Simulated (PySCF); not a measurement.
**CCSD(T)/STO-3G run of SiO2 (silicon dioxide molecule)**

What is the energy change on altering one bond length of SiO2 (silicon dioxide molecule) at CCSD(T)/STO-3G? The job is set up through a Python script.

The calculation is run with PySCF 2.14.0.

7 further runs of the same task are left out: 7 set aside as unsound or not needed.

### 1 The system as given

SiO2 has 3 atoms, charge 0, and is taken as a singlet. As SMILES, `O=[Si]=O`. The shape is that of a PBE0-D4/def2-TZVP optimisation.

Bond lengths: O1–Si2 1.506 Å, Si2–O3 1.506 Å. Angles: O1–Si2–O3 180.0°.

### 2 A single-point energy at CCSD(T)/STO-3G

run.py

```python
from pyscf import gto, scf, cc

mol = gto.M(
    atom='''
O      0.697730     1.229600     0.518760
Si    -0.000010     0.000000     0.000000
O     -0.697730    -1.229610    -0.518760
''',
    spin=0,
    charge=0,
    basis='sto-3g',
    verbose=3,
    max_memory=1860,
)

myscf = scf.RHF(mol)
myscf.conv_tol = 1e-10
myscf.kernel()
if not myscf.converged:
    myscf = myscf.newton().run(myscf.mo_coeff, myscf.mo_occ)

mycc = cc.CCSD(myscf, frozen=7)
mycc.kernel()
e_t = mycc.ccsd_t()
energy = mycc.e_tot + e_t
print('E(%s) = %.9f' % ('CCSD(T)', energy))
```

Started as:

```
$ OMP_NUM_THREADS=1 python run.py
```

Log:

```text
converged SCF energy = -433.136469636082
E(CCSD) = -433.328956631988  E_corr = -0.1924869959057604
CCSD(T) correction = -0.036621813120813
E(CCSD(T)) = -433.365578445
```

Run time: 0.76 s. Hardware: 1 thread of Arm Neoverse V1, shared host; peak memory 0.1 GiB.

### 3 The distorted shape, same level

input.xyz

```xyz
3

O      1.255922     2.213280     0.933768
Si    -0.000010     0.000000     0.000000
O     -0.697730    -1.229610    -0.518760
```

job.py

```python
from pyscf import gto, cc

system = gto.M(
    atom='input.xyz',
    spin=0,
    max_memory=1860,
    basis='sto-3g',
    charge=0,
    verbose=3,
)

mf = system.RHF()
mf.conv_tol = 1e-10
mf.kernel()
if not mf.converged:
    mf = mf.newton().run(mf.mo_coeff, mf.mo_occ)

mycc = cc.CCSD(mf, frozen=7)
mycc.kernel()
e_t = mycc.ccsd_t()
energy = mycc.e_tot + e_t
print('E = %.10f Eh' % energy)
```

Started as:

```
$ OMP_NUM_THREADS=1 python job.py
```

Log:

```text
converged SCF energy = -433.068279066482
E(CCSD) = -433.2391424821296  E_corr = -0.170863415647313
CCSD(T) correction = -0.0172334873542877
E = -433.2563759695 Eh
```

Run time: 1.2 s. Hardware: 1 thread of Arm Neoverse V1, shared host; peak memory 0.12 GiB.

### 4 Outcome

Level: CCSD(T)/STO-3G, 7 core orbitals frozen.

| quantity | value |
| --- | --- |
| first shape: total energy | -433.36558 Eh |
| first shape: dipole moment (Hartree–Fock density) | 0.00 D |
| first shape: HOMO energy (Hartree–Fock orbitals) | -7.80 eV |
| first shape: LUMO energy (Hartree–Fock orbitals) | 8.03 eV |
| first shape: HOMO–LUMO gap (Hartree–Fock orbitals) | 15.84 eV |
| first shape: correlation energy (7 core orbitals frozen) | -229.1 mEh |
| first shape: (T) correction | -36.62 mEh |
| first shape: T1 diagnostic | 0.039 |
| distorted shape: total energy | -433.25638 Eh |
| distorted shape: dipole moment (Hartree–Fock density) | 1.25 D |
| distorted shape: HOMO energy (Hartree–Fock orbitals) | -8.17 eV |
| distorted shape: LUMO energy (Hartree–Fock orbitals) | 6.85 eV |
| distorted shape: HOMO–LUMO gap (Hartree–Fock orbitals) | 15.02 eV |
| distorted shape: correlation energy (7 core orbitals frozen) | -188.1 mEh |
| distorted shape: (T) correction | -17.23 mEh |
| distorted shape: T1 diagnostic | 0.031 |
| energy change with the O1–Si2 bond stretched from 1.506 to 2.711 Å | 2.972 eV |

**Reading.** With the O1–Si2 bond stretched from 1.506 to 2.711 Å the energy rises by 2.97 eV (287 kJ/mol). The first shape isn't relaxed at this level, so the change isn't measured from a minimum. A restricted reference can't describe the breaking bond well at this length. The minimal basis adds a large error of its own. The T1 diagnostic (first shape) of 0.039 is above the customary mark for such species, so a single reference may not serve. The triples (first shape) make up 16.0 % of the correlation energy. The T1 diagnostic (distorted shape) of 0.031 is above the customary mark for such species, so a single reference may not serve. The triples (distorted shape) make up 9.2 % of the correlation energy.
